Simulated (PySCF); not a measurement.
Singlet and triplet states: diradicals and antiaromatic rings. Gas-phase values, no solvent. Strings in code marks are SMILES.

The numbers are results of B3LYP-D3(BJ)/def2-TZVP run with PySCF 2.14.0, not measurements. All candidates: neutral, multiplicity 3. 

```json
{
 "dipole_moment": "0.00 D",
 "highest_occupied_spin_orbital": "-5.19 eV"
}
```

Identify which member has these values.
(A) `[CH]1C[CH]C1`
(B) `[CH2]S[CH2]`
(C) `[CH2]CC[CH2]`
(D) `[CH2][SiH2][CH2]`

A, `[CH]1C[CH]C1`. The others give `[CH2]S[CH2]`: 0.63 D, -4.63 eV; `[CH2][SiH2][CH2]`: 0.66 D, -6.52 eV; `[CH2]CC[CH2]`: 0.00 D, -5.62 eV
